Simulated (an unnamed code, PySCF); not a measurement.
Molecule: C₂H₃N, net charge 0, singlet state. SMILES: [C-]#[N+]C
Structure (B3LYP-D3(BJ)/def2-TZVP (unnamed code) minimum search):
```
C
H 1 1.0897
H 1 1.0897 2 109.15
H 1 1.0897 2 109.15 3 119.22
N 1 1.4180 2 109.79 3 -120.39
C 5 1.1645 3 150.15 1 180.00
```
Charge 0, spin multiplicity 1.


Wanted: enthalpy of formation at 298 K (from the atomisation energy, B3LYP-D3(BJ)/def2-TZVP harmonic zero-point and thermal terms from PySCF, and the atoms' enthalpies of formation in the G2/97 table; no spin-orbit terms, and no core term in the frozen-core levels), in kJ/mol. Valence correlation only, unless marked. UHF or UKS for open shells. No spin-orbit coupling. Non-relativistic. The coupled-cluster limit lacks core correlation, which all-electron functionals hold. CBS(X,Y): correlation extrapolated as X^-3; Hartree-Fock from the larger set.

| level | program | enthalpy of formation at 298 K (kJ/mol) |
|---|---|---|
| BLYP-D4/def2-TZVPD | unnamed code + dftd4 | 146.6 |

Task: What does CCSD(T)/CBS(cc-pVTZ,cc-pVQZ) (unnamed code) give?

Result: 186.6 kJ/mol, so BLYP-D4/def2-TZVPD differs from it by -40.0 kJ/mol.
